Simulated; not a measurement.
**MgNH2F (SMILES [NH2][Mg][F]): CCSD/def2-TZVP**

Aim: the vertical ionisation energy of MgNH2F at CCSD/def2-TZVP, from 2 runs. 

The results are computed with an electronic-structure code.

47 further runs of the same task are left out: 47 set aside as unsound or not needed. Runs told in other sessions of the task aren't counted.

## 1. The molecule

MgNH2F has 5 atoms, charge 0, and is taken as a singlet. As SMILES, `[NH2][Mg][F]`. Geometry: relaxed at PBE0-D4/def2-TZVP.

Bond lengths: N1–Mg2 1.876 Å, Mg2–F3 1.755 Å, N1–H4 1.009 Å, N1–H5 1.009 Å. Angles: N1–Mg2–F3 180.0°, Mg2–N1–H4 126.3°, Mg2–N1–H5 126.3°, H4–N1–H5 107.3°.

## 2. The energy at CCSD/def2-TZVP

input.yaml reads:

```yaml
crystal:
  periodic: [false, false, false]
  atoms:
    - {symbol: "N", position_ang: [-0.550500, 0.605900, -0.218900]}
    - {symbol: Mg, position_ang: [0.668100, -0.744500, 0.240100]}
    - {symbol: F, position_ang: [1.808300, -2.007900, 0.669400]}
    - {symbol: H, position_ang: [-0.549300, 1.554100, 0.125000]}
    - {symbol: H, position_ang: [-1.326800, 0.518800, -0.857000]}
basis:
  gaussian:
    orbitals: def2-TZVP
correlation:
  method: ccsd
  frozen_orbitals: {F: 1, H: 0, Mg: 1, "N": 1}
accuracy: high
scf:
  omitted_lower_state_checks: [cluster_reference, increment]
```

The run is started by

```
$ dft run input.yaml --threads 1 --pin off --max-ram 2610MiB --events-out events.jsonl --progress --plain --runs-dir runs
```

The program printed (excerpt; [...] marks lines left out):

```text
Warning: RAYON_NUM_THREADS=1 ignored (pool sized by the plan → 1); use --threads N
Functional definition: HF
  name "HF"
[...]
1764 factors; integrals over basis functions are off by at most 1.5e-8 eV
[...]
mean field -9654.93658903 eV, -354.8123752957 hartree, gradient 4.7e-8 eV, S^2 0.000000; 0 other end points of the search recorded, 0 dependent functions left out
3 core orbitals not correlated: weight in the atoms' cores, before any rotation towards them, 1.000 or more for the frozen orbitals, at most 0.000 for the correlated occupied ones
reference -9654.93658903 eV, -354.8123752957 hartree; 12, 12 occupied and 91, 91 virtual orbitals, 1764 factors
second order -18.26151954 eV of doubles, -0.00000000 eV of singles
cycle   1  -18.20800570 eV  change    5.4e-2 eV  update   8.1e-2
[...]
cycle  21  -18.57377434 eV  change   5.9e-10 eV  update   1.1e-9
Total energy: -9673.51036337 eV, -355.4949489130 hartree
Checks for a lower state left out: cluster_reference, increment
```

Wall time 19 s (1 thread of Arm Neoverse V2, shared host); peak memory 0.82 GiB.

## 3. The doublet cation at the same level

in.yaml reads:

```yaml
crystal:
  periodic: [false, false, false]
  atoms:
    - symbol: "N"
      position_ang: [-0.550500, 0.605900, -0.218900]
    - symbol: Mg
      position_ang: [0.668100, -0.744500, 0.240100]
    - symbol: F
      position_ang: [1.808300, -2.007900, 0.669400]
    - symbol: H
      position_ang: [-0.549300, 1.554100, 0.125000]
    - symbol: H
      position_ang: [-1.326800, 0.518800, -0.857000]
basis:
  gaussian:
    orbitals: def2-TZVP
accuracy: high
magnetization:
  spin_polarized: true
  initial_magnetization: 1
correlation:
  method: ccsd
  frozen_orbitals: {F: 1, H: 0, Mg: 1, "N": 1}
scf:
  omitted_lower_state_checks: [cluster_reference, increment]
total_charge: 1
```

The run is started by

```
$ dft run in.yaml --threads 1 --pin off --max-ram 2610MiB --events-out events.jsonl --progress --plain --runs-dir runs
```

The program printed (excerpt; [...] marks lines left out):

```text
Warning: RAYON_NUM_THREADS=1 ignored (pool sized by the plan → 1); use --threads N
[... 2 set-up lines as earlier in the session ...]
[...]
1764 factors; integrals over basis functions are off by at most 1.5e-8 eV
[...]
mean field -9647.26936223 eV, -354.5306099080 hartree, gradient 3.3e-8 eV, S^2 0.758509; 0 other end points of the search recorded, 0 dependent functions left out
3 core orbitals not correlated: weight in the atoms' cores, before any rotation towards them, 1.000 or more for the frozen orbitals, at most 0.000 for the correlated occupied ones
reference -9647.26936223 eV, -354.5306099080 hartree; 12, 11 occupied and 91, 92 virtual orbitals, 1764 factors
second order -16.66369961 eV of doubles, -0.00000000 eV of singles
cycle   1  -16.86232511 eV  change   -2.0e-1 eV  update   8.0e-2
[...]
cycle  26  -17.21080205 eV  change   4.3e-10 eV  update   1.4e-9
Total energy: -9664.48016429 eV, -355.1630952175 hartree
Checks for a lower state left out: cluster_reference, increment
```

Run time: 80 s. Hardware: 1 thread of Arm Neoverse V2, shared host; peak memory 1.8 GiB.

## 4. Summary of results

Level: CCSD/def2-TZVP, 3 core orbitals frozen.

```
                                                   quantity          value
                               singlet MgNH2F: total energy  -355.49495 Eh
singlet MgNH2F: correlation energy (3 core orbitals frozen)     -682.6 mEh
                              singlet MgNH2F: T1 diagnostic          0.011
                               doublet cation: total energy  -355.16310 Eh
doublet cation: correlation energy (3 core orbitals frozen)     -632.5 mEh
          doublet cation: ⟨S²⟩ of the reference determinant          0.759
                              doublet cation: T1 diagnostic          0.011
         vertical ionisation energy (to the doublet cation)       9.030 eV
```

**Reading.** Removing an electron at fixed nuclei costs 9.03 eV (871 kJ/mol).
